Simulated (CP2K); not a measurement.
**GFN1-xTB run of C3H5Cl (SMILES C/C=C/Cl)**

What is the vertical singlet–triplet gap of C3H5Cl at GFN1-xTB? 

The results are computed with CP2K 2026.2.

2 further runs of the same task are left out: 2 set aside as unsound or not needed.

## Step 1: The molecule

C3H5Cl: 9 atoms, total charge 0, spin state singlet. As SMILES, `C/C=C/Cl`. The coordinates come from a PBE0-D4/def2-TZVP relaxation.

Bond lengths: C1–C2 1.489 Å, C2–C3 1.323 Å, C3–Cl4 1.723 Å, C1–H5 1.094 Å, C1–H6 1.091 Å, C1–H7 1.094 Å, C2–H8 1.086 Å, C3–H9 1.083 Å. Some angles: C1–C2–C3 123.3°, C2–C3–Cl4 123.4°, C1–C2–H8 117.8°, C3–C2–H8 118.8°, C2–C1–H5 110.9°, C2–C1–H6 111.7°, C2–C1–H7 110.9°, C2–C3–H9 123.5°, Cl4–C3–H9 113.2°, H5–C1–H6 108.2°.

## Step 2: A single-point energy at GFN1-xTB

The input, calc.inp:

```
&GLOBAL
  PROJECT calc
  RUN_TYPE ENERGY
  PRINT_LEVEL MEDIUM
&END GLOBAL
&FORCE_EVAL
  METHOD Quickstep
  &DFT
    # Quickstep
    &QS
      METHOD XTB
      EPS_DEFAULT 1.0E-10
      &XTB
        GFN_TYPE 1
        CHECK_ATOMIC_CHARGES F
      &END XTB
    &END QS
    &POISSON
      PERIODIC NONE
      POISSON_SOLVER ANALYTIC
    &END POISSON
    &SCF
      SCF_GUESS ATOMIC
      EPS_SCF 1.0E-06
      MAX_SCF 150
      ADDED_MOS 8
      &DIAGONALIZATION
        ALGORITHM STANDARD
      &END DIAGONALIZATION
      &MIXING
        METHOD BROYDEN_MIXING
        ALPHA 0.3
        NBUFFER 8
      &END MIXING
    &END SCF
    # extra output
    &PRINT
      &MOMENTS
        PERIODIC F
        REFERENCE COM
        MAX_MOMENT 1
      &END MOMENTS
      &MO ON
        ENERGIES T
        OCCUPATION_NUMBERS T
        NDIGITS 6
        &EACH
          QS_SCF 0
        &END EACH
        ADD_LAST NUMERIC
      &END MO
      &HIRSHFELD OFF
      &END HIRSHFELD
    &END PRINT
  &END DFT
  &SUBSYS
    &CELL
      ABC 9.7 12.3 11
      PERIODIC NONE
    &END CELL
    &COORD
      C      0.174030     1.081720    -0.481760
      C      0.079560    -0.394680    -0.311190
      C     -0.271700    -0.974230     0.824660
      Cl    -0.380880    -2.682470     1.023190
      H     -0.499480     1.426620    -1.272190
      H     -0.080490     1.611010     0.438130
      H      1.185800     1.376040    -0.776810
      H      0.312930    -1.019920    -1.168380
      H     -0.519780    -0.424080     1.724330
    &END COORD
    &TOPOLOGY
      &CENTER_COORDINATES
      &END CENTER_COORDINATES
    &END TOPOLOGY
  &END SUBSYS
&END FORCE_EVAL
```

Started as:

```bash
$ OMP_NUM_THREADS=1 cp2k.psmp calc.inp > calc.out
```

Log:

```text
CP2K| version string:                                       CP2K version 2026.2
[...]
 GLOBAL| Method name                                                        CP2K
[...]
 GLOBAL| Run type                                                         ENERGY
[...]
                             - Atoms:                                          9
[...]
                             - Spherical basis functions:                     31
[...]
 Number of electrons:                                                         24
[...]
     1 NoMix/Diag. 0.30E+00    0.0     0.17927898       -13.2578262465 -1.33E+01
[...]
    29 Broy./Diag. 0.30E+00    0.0     0.00000072       -13.2617899537  8.47E-08
  *** SCF run converged in    29 steps ***
[...]
 TB_DIPOLE| Moment [Debye]          0.15758195       1.54133886      -0.37952797
 TB_DIPOLE| Derivative [a.u.]       0.00000000       0.00000000       0.00000000
[...]
 ENERGY| Total FORCE_EVAL ( QS ) energy [hartree]            -13.261789953689759
[...]
```

Run time: 0.36 s. Hardware: 1 thread of Arm Neoverse V1, shared host.

## Step 3: The triplet, same level

The input, mol.inp:

```
&FORCE_EVAL
    METHOD QS
    &DFT
        MULTIPLICITY 3
        UKS T
        ! Quickstep
        &QS
            METHOD XTB
            EPS_DEFAULT 1.0E-10
            &XTB
                GFN_TYPE 1
                CHECK_ATOMIC_CHARGES F
            &END XTB
        &END QS
        &POISSON
            PERIODIC NONE
            POISSON_SOLVER ANALYTIC
        &END POISSON
        ! SCF settings
        &SCF
            SCF_GUESS ATOMIC
            EPS_SCF 1.0E-06
            MAX_SCF 150
            ADDED_MOS 8
            &DIAGONALIZATION
                ALGORITHM STANDARD
            &END DIAGONALIZATION
            &MIXING
                METHOD BROYDEN_MIXING
                ALPHA 0.3
                NBUFFER 8
            &END MIXING
        &END SCF
        &PRINT
            &MOMENTS
                PERIODIC F
                REFERENCE COM
                MAX_MOMENT 1
            &END MOMENTS
            &MO ON
                ENERGIES T
                OCCUPATION_NUMBERS T
                NDIGITS 6
                &EACH
                    QS_SCF 0
                &END EACH
                ADD_LAST NUMERIC
            &END MO
            &HIRSHFELD OFF
            &END HIRSHFELD
        &END PRINT
    &END DFT
    &SUBSYS
        &CELL
            ABC 9.7 12.3 11
            PERIODIC NONE
        &END CELL
        &COORD
            C      0.174030     1.081720    -0.481760
            C      0.079560    -0.394680    -0.311190
            C     -0.271700    -0.974230     0.824660
            Cl    -0.380880    -2.682470     1.023190
            H     -0.499480     1.426620    -1.272190
            H     -0.080490     1.611010     0.438130
            H      1.185800     1.376040    -0.776810
            H      0.312930    -1.019920    -1.168380
            H     -0.519780    -0.424080     1.724330
        &END COORD
        &TOPOLOGY
            &CENTER_COORDINATES
            &END CENTER_COORDINATES
        &END TOPOLOGY
    &END SUBSYS
&END FORCE_EVAL

&GLOBAL
    PROJECT_NAME mol
    RUN_TYPE ENERGY
    PRINT_LEVEL MEDIUM
&END GLOBAL
```

Started as:

```bash
$ OMP_NUM_THREADS=1 cp2k.psmp mol.inp > mol.out
```

Log:

```text
CP2K| version string:                                       CP2K version 2026.2
[...]
 GLOBAL| Method name                                                        CP2K
[...]
 GLOBAL| Run type                                                         ENERGY
[...]
                             - Atoms:                                          9
[...]
                             - Spherical basis functions:                     31
[...]
 Number of electrons:                                                         13
[...]
     1 NoMix/Diag. 0.30E+00    0.0     0.06856570       -13.0820531631 -1.31E+01
[...]
    24 Broy./Diag. 0.30E+00    0.0     0.00000075       -13.0832428459  1.09E-07
  *** SCF run converged in    24 steps ***
[...]
 TB_DIPOLE| Moment [Debye]          0.04790175       0.64410494      -0.09730521
 TB_DIPOLE| Derivative [a.u.]       0.00000000       0.00000000       0.00000000
[...]
 ENERGY| Total FORCE_EVAL ( QS ) energy [hartree]            -13.083242845909021
[...]
```

Wall time 0.38 s (1 thread of Arm Neoverse V1, shared host).

## Step 4: What came out

At GFN1-xTB:

| quantity | value |
| --- | --- |
| singlet: total energy | -13.26179 Eh |
| singlet: dipole moment (from atomic charges alone) | 1.60 D |
| singlet: HOMO energy | -11.54 eV |
| singlet: LUMO energy | -6.77 eV |
| singlet: HOMO–LUMO gap | 4.77 eV |
| singlet: dispersion energy | -6.93 kJ/mol |
| triplet: total energy | -13.08324 Eh |
| triplet: dipole moment (from atomic charges alone) | 0.65 D |
| triplet: HOMO energy (highest over α and β) | -6.30 eV |
| triplet: dispersion energy | -6.93 kJ/mol |
| vertical energy of the triplet above the singlet | 4.859 eV |

In words: The method runs without spin polarisation, so open shells lack the exchange term that lowers high spin: such gaps come out too high and can have the wrong sign. At this shape the triplet lies 4.86 eV (469 kJ/mol) above the singlet. The dipole (singlet) comes from point charges on the atoms alone, without atomic dipoles, so it is partial. The dipole (triplet) comes from point charges on the atoms alone, without atomic dipoles, so it is partial.
